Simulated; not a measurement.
## Worked energetics: rutile SnO2(110) with three F and three H

Periodic model of rutile SnO2(110) with three F and three H, 3 trilayers (cell 6.8 x 9.7 Å; k mesh 2x2x1). Method: PBE-D3(BJ) (plane waves to 420 eV, PAW). The slab states were run without spin polarisation. No spin-orbit coupling. Static barriers from climbing-image NEB or a saddle search; ends from one prepared geometry each; cell and mesh not converged. The program's default check of the saddle order raised no doubt, which doesn't prove first order.

Elementary step: SiH4 swaps its H for the surface F.

Total energies of the cell in eV (only differences have meaning):

| state | energy (eV) |
|---|---|
| slab before SiH4 arrives | -131340.801 |
| free SiH4 in a box | -699.293 |
| start | -132040.324 |
| top of the barrier | -132039.456 |
| end | -132040.747 |

**Question.** Work out the barrier, the reaction energy, the back barrier, the adsorption energy, whether reaction or desorption wins, the rate at 773 K and the temperature at which it reaches one per second, for an assumed prefactor of 1e13 per second.

**Answer.** Barrier = -132039.456 - (-132040.324) = 0.87 eV. Reaction energy = -132040.747 - (-132040.324) = -0.42 eV. Back barrier = -132039.456 - (-132040.747) = 1.29 eV.
Adsorption energy = -132040.324 - (-131340.801) - (-699.293) = -0.23 eV. Against the free SiH4 and the slab the top lies at adsorption energy + barrier = +0.64 eV, above the separated reactants, so on energy alone an adsorbed molecule leaves more readily than it reacts.
With equal prefactors, reaction over desorption at 773 K = exp((0.23 - 0.87) / 0.0666) = about 10^-4.2; desorption usually has the larger prefactor, which lowers this ratio.
With an assumed prefactor of 1e13 per second, the rate at 773 K (kT = 0.0666 eV) is 1e13 x exp(-0.87 / 0.0666) = about 10^7.3 per second, and it reaches one per second at T = 0.87 / (8.617e-5 x ln 1e13) = about 340 K. This rate is for a molecule that stays adsorbed; most leave first. A hydrogen atom moves in this step, so zero-point energy and tunnelling, left out here, usually make it faster, above all at low temperature.
